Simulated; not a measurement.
Harmonic frequencies (cm⁻¹) at PBE0-D4/def2-TZVP from the program: 82, 100, 203, 245, 257, 357, 386, 571, 667, 677, 745, 830, 839, 938, 944, 1041, 1086, 1123, 1132, 1237, 1263, 1325, 1329, 1357, 1401, 1406, 1462, 1477, 1486, 1491, 1501, 2236, 3033, 3040, 3041, 3044, 3070, 3080, 3093, 3114, 3122, 3484.

Each molecule was computed in one conformer, which needn't be the lowest.

Task: Which molecule is it?
A. `CC#CCCC`
B. `CC1C=CCC1`
C. `C#CCCCC`
D. `CC1CC=CC1`

Result: C.

Wall-clock times of runs on species here: PBE0-D4/def2-TZVP vibrational analysis (4 runs), 90 s to 1.9 min each. They ran on one NVIDIA H100 GPU, with 2 threads of AMD EPYC 7R13. Shared hosts and GPUs; development build.
